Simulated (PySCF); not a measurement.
# Spin-rotation constants: SMILES [H]/P=C(/C)CC, C4H9P

Geometry (Å), atoms numbered from 1 in this order:
```xyz
14

C    -1.2441   -1.1204   -0.3218
C    -0.8059    0.1516    0.4026
C     0.5109    0.6938   -0.0705
C     1.6206   -0.2919   -0.2573
P     0.8135    2.3203   -0.3771
H    -2.2410   -1.4058    0.0073
H    -0.5693   -1.9461   -0.1125
H    -1.2723   -0.9565   -1.3971
H    -1.5796    0.9161    0.2944
H    -0.7190   -0.0733    1.4729
H     1.4136   -0.9467   -1.1041
H     1.7307   -0.9176    0.6289
H     2.5621    0.2199   -0.4470
H    -0.4767    2.7895   -0.0843
```

Computed, not measured: GIAO B3LYP/pcSseg-1 magnetisability, rotational g tensor and spin-rotation constants, non-relativistic, gas phase (PySCF 2.14.0). Geometry: GFN2-xTB, dihedral held. The dihedral C1–C2–C3–C4 is held at 315°.

(1) Give the nuclear spin-rotation constants along the inertial axes (H = +C I·J) beside the isotropic shieldings.

Answers

(1) Rotational constants 6.6518, 2.4766, 1.9498 GHz. A star marks the isotopologue with that one atom substituted, in its own axes.
```
atom  isotope  Caa (kHz)  Cbb (kHz)  Ccc (kHz)  mean (kHz)  σ (ppm)
  P5      31P     11.944      7.465      3.080       7.496     98.3
  H6       1H     -0.273     -0.126     -0.211      -0.203     30.6
  H7       1H     -0.564     -0.011     -0.211      -0.262     30.5
  H8       1H     -0.697     -0.301      0.040      -0.319     31.0
  H9       1H     -0.665      0.115     -0.209      -0.253     28.5
 H10       1H     -0.672     -0.263      0.073      -0.287     28.9
 H11       1H     -0.450     -0.230     -0.043      -0.241     29.5
 H12       1H     -0.512     -0.218     -0.046      -0.259     29.8
 H13       1H     -0.061     -0.112     -0.226      -0.133     28.9
 H14       1H     -0.583      0.197     -0.210      -0.199     25.9
  C1     13C*      0.955      0.369      0.277       0.534    165.8
  C2     13C*      1.218      0.468      0.418       0.701    133.2
  C3     13C*      3.238      2.031      0.301       1.857    -56.7
  C4     13C*      1.224      0.374      0.297       0.632    154.0
```
For the geometry as given, no vibrational averaging.

Run time: the PySCF run behind this (14 atoms in its input) took 14 s of wall time on one thread of Arm Neoverse V1, with a peak memory of 0.78 GiB. The host was shared with other jobs.
